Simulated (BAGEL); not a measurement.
# HF/6-31G(d) (density fitting with qzvpp-jkfit, spherical functions) run of C3H4ClO− (SMILES C/C(Cl)=C\[O-])

Aim: the vertical singlet–triplet gap of C3H4ClO− at HF/6-31G* (density fitting with qzvpp-jkfit, spherical functions), from 2 runs. 

Program for the calculation: BAGEL 1.2.2.

## Step 1: Starting point

C3H4ClO− has 9 atoms, charge -1, and is taken as a singlet. SMILES: `C/C(Cl)=C\[O-]`. The coordinates come from a GFN2-xTB relaxation.

Bond lengths: C1–C2 1.491 Å, C2–Cl3 1.770 Å, C2–C4 1.357 Å, C4–O5 1.259 Å, C1–H6 1.097 Å, C1–H7 1.089 Å, C1–H8 1.098 Å, C4–H9 1.121 Å. Some angles: C1–C2–Cl3 114.1°, C1–C2–C4 127.2°, Cl3–C2–C4 118.8°, C2–C4–O5 126.5°, C2–C1–H6 112.5°, C2–C1–H7 106.5°, C2–C1–H8 112.5°, C2–C4–H9 114.8°, O5–C4–H9 118.7°, H6–C1–H7 108.9°.

## Step 2: The energy at HF/6-31G(d) (density fitting with qzvpp-jkfit, spherical functions)

File input.json:

```json
{ "bagel" : [

{
  "title" : "molecule",
  "basis" : "6-31gs.json",
  "df_basis" : "qzvpp-jkfit",
  "angstrom" : "true",
  "geometry" : [
    { "atom" : "C", "xyz" : [      -0.107240,      -0.900900,      -0.745160 ] },
    { "atom" : "C", "xyz" : [      -0.011660,      -0.027970,       0.459790 ] },
    { "atom" : "Cl", "xyz" : [      -0.146170,      -0.899530,       1.994600 ] },
    { "atom" : "C", "xyz" : [       0.165430,       1.316690,       0.485280 ] },
    { "atom" : "O", "xyz" : [       0.279180,       2.076800,      -0.511670 ] },
    { "atom" : "H", "xyz" : [       0.686660,      -1.657730,      -0.778410 ] },
    { "atom" : "H", "xyz" : [      -0.007120,      -0.246490,      -1.609440 ] },
    { "atom" : "H", "xyz" : [      -1.068550,      -1.426820,      -0.806850 ] },
    { "atom" : "H", "xyz" : [       0.209470,       1.765950,       1.511870 ] }
  ]
},

{ "title" : "hf", "charge" : -1 },

{ "title" : "print", "file" : "orbitals.molden", "orbitals" : "true" }

]}
```

The basis set 6-31G* is read from a file made from the Basis Set Exchange's data (not shown).

Run with:

```console
$ BAGEL_NUM_THREADS=1 BAGEL input.json > input.out
```

Log:

```text
* using 1 threads per process

  ===============================================================
  ===============================================================

  *** Geometry ***

  { "atom" : "C", "xyz" : [     -0.202654,     -1.702454,     -1.408148 ] },
  { "atom" : "C", "xyz" : [     -0.022034,     -0.052856,      0.868877 ] },
  { "atom" : "Cl", "xyz" : [     -0.276221,     -1.699865,      3.769248 ] },
  { "atom" : "C", "xyz" : [      0.312617,      2.488183,      0.917046 ] },
  { "atom" : "O", "xyz" : [      0.527574,      3.924583,     -0.966916 ] },
  { "atom" : "H", "xyz" : [      1.297599,     -3.132656,     -1.470982 ] },
  { "atom" : "H", "xyz" : [     -0.013455,     -0.465799,     -3.041401 ] },
  { "atom" : "H", "xyz" : [     -2.019267,     -2.696299,     -1.524726 ] },
  { "atom" : "H", "xyz" : [      0.395841,      3.337162,      2.857020 ] },

  Number of auxiliary basis functions:      502

  Since a DF basis is specified, we compute 2- and 3-index integrals:
    o Being stored without compression. Storage requirement is 0.027 GB

  Number of basis functions:       82
  Number of electrons      :       47

    * METHOD: MOLECULE                             0.43

  *** RHF ***

  === Nuclear Repulsion ===
   202.9172546683

      * DIIS with orbital gradients will be used.

  === RHF iteration (6-31gs.json) ===
      0       -649.98318782          0.01957251           0.10
      1       -650.12703173          0.01469672           0.10
      2       -650.23746467          0.00238612           0.10
      3       -650.24154609          0.00094129           0.10
      4       -650.24221027          0.00023397           0.10
      5       -650.24232370          0.00012979           0.10
      6       -650.24234588          0.00004996           0.10
      7       -650.24235040          0.00001378           0.10
      8       -650.24235066          0.00000463           0.10
      9       -650.24235068          0.00000282           0.10
     10       -650.24235069          0.00000089           0.10
     11       -650.24235069          0.00000030           0.10
     12       -650.24235069          0.00000010           0.10
     13       -650.24235069          0.00000004           0.10
     14       -650.24235069          0.00000001           0.10
    * SCF iteration converged.

    * Permanent dipole moment:
           (    0.193012,     1.421183,    -0.588621) a.u.

    * METHOD: HF                                   1.75

    * METHOD: PRINT                                0.04

  ===============================================================
```

Wall time 2.4 s (1 thread of Arm Neoverse N1, shared host); peak memory 0.12 GiB.

## Step 3: The triplet at the same level

File job.json:

```json
{ "bagel": [

{
  "title": "molecule",
  "basis": "6-31gs.json",
  "df_basis": "qzvpp-jkfit",
  "angstrom": "true",
  "geometry": [
    { "atom": "C", "xyz": [   -0.107240,   -0.900900,   -0.745160 ] },
    { "atom": "C", "xyz": [   -0.011660,   -0.027970,    0.459790 ] },
    { "atom": "Cl", "xyz": [   -0.146170,   -0.899530,    1.994600 ] },
    { "atom": "C", "xyz": [    0.165430,    1.316690,    0.485280 ] },
    { "atom": "O", "xyz": [    0.279180,    2.076800,   -0.511670 ] },
    { "atom": "H", "xyz": [    0.686660,   -1.657730,   -0.778410 ] },
    { "atom": "H", "xyz": [   -0.007120,   -0.246490,   -1.609440 ] },
    { "atom": "H", "xyz": [   -1.068550,   -1.426820,   -0.806850 ] },
    { "atom": "H", "xyz": [    0.209470,    1.765950,    1.511870 ] }
  ]
},
{ "title": "uhf", "charge": -1, "nopen": 2 },
{ "title": "print", "file": "orbitals.molden", "orbitals": "true" }

]}
```

The basis set 6-31G* is read from a file made from the Basis Set Exchange's data (not shown).

Run with:

```console
$ BAGEL_NUM_THREADS=1 BAGEL job.json > job.out
```

Log:

```text
* using 1 threads per process

  ===============================================================
  ===============================================================

  *** Geometry ***

  { "atom" : "C", "xyz" : [     -0.202654,     -1.702454,     -1.408148 ] },
  { "atom" : "C", "xyz" : [     -0.022034,     -0.052856,      0.868877 ] },
  { "atom" : "Cl", "xyz" : [     -0.276221,     -1.699865,      3.769248 ] },
  { "atom" : "C", "xyz" : [      0.312617,      2.488183,      0.917046 ] },
  { "atom" : "O", "xyz" : [      0.527574,      3.924583,     -0.966916 ] },
  { "atom" : "H", "xyz" : [      1.297599,     -3.132656,     -1.470982 ] },
  { "atom" : "H", "xyz" : [     -0.013455,     -0.465799,     -3.041401 ] },
  { "atom" : "H", "xyz" : [     -2.019267,     -2.696299,     -1.524726 ] },
  { "atom" : "H", "xyz" : [      0.395841,      3.337162,      2.857020 ] },

  Number of auxiliary basis functions:      502

  Since a DF basis is specified, we compute 2- and 3-index integrals:
    o Being stored without compression. Storage requirement is 0.027 GB

  Number of basis functions:       82
  Number of electrons      :       47

    * METHOD: MOLECULE                             0.43

  *** Open-shell HF ***

  === Nuclear Repulsion ===
   202.9172546683

      * DIIS with orbital gradients will be used.

  === UHF iteration (6-31gs.json) ===
      0       -649.84468122          0.03644679           0.20
      1       -650.00022021          0.02704224           0.20
      2       -650.04606802          0.02035105           0.20
      3       -650.10028201          0.00172553           0.20
      4       -650.10295067          0.00091465           0.20
      5       -650.10447743          0.00071786           0.20
      6       -650.10609155          0.00053260           0.20
      7       -650.10693618          0.00038361           0.20
      8       -650.10757775          0.00020584           0.20
      9       -650.10764089          0.00011351           0.20
     10       -650.10766458          0.00004595           0.20
     11       -650.10766639          0.00002579           0.20
     12       -650.10766831          0.00000926           0.20
     13       -650.10766847          0.00000559           0.20
     14       -650.10766861          0.00000239           0.20
     15       -650.10766863          0.00000079           0.20
     16       -650.10766863          0.00000044           0.20
     17       -650.10766863          0.00000034           0.20
     18       -650.10766863          0.00000028           0.20
     19       -650.10766863          0.00000020           0.20
     20       -650.10766863          0.00000013           0.20
     21       -650.10766863          0.00000011           0.20
     22       -650.10766863          0.00000009           0.20
     23       -650.10766863          0.00000006           0.20
     24       -650.10766863          0.00000002           0.20
     25       -650.10766863          0.00000001           0.20
     26       -650.10766863          0.00000001           0.20
     27       -650.10766863          0.00000001           0.20
    * SCF iteration converged.

    * S^2 (UHF) is 2.1222

    * Permanent dipole moment:
           (   -0.022866,    -0.065625,     0.992332) a.u.

    * METHOD: UHF                                  5.89

    * METHOD: PRINT                                0.04

  ===============================================================
```

It took 6.6 s on 1 thread of Arm Neoverse N1, shared host; peak memory 0.12 GiB.

## Step 4: What came out

At HF/6-31G* (density fitting with qzvpp-jkfit, spherical functions):

```
                                                      quantity          value
                                         singlet: total energy  -650.24235 Eh
                                          singlet: HOMO energy       -2.04 eV
                                          singlet: LUMO energy       11.01 eV
singlet: HOMO–LUMO gap (to an unbound level, set by the basis)       13.05 eV
                                         triplet: total energy  -650.10767 Eh
                                                 triplet: ⟨S²⟩          2.122
              vertical energy of the triplet above the singlet       3.665 eV
```

In words: At this shape the triplet lies 3.66 eV (85 kcal/mol) above the singlet. For an anion a state so high probably lies above electron detachment. ⟨S²⟩ (triplet) is 2.12 where a pure triplet has 2.00: the reference is spin-contaminated.
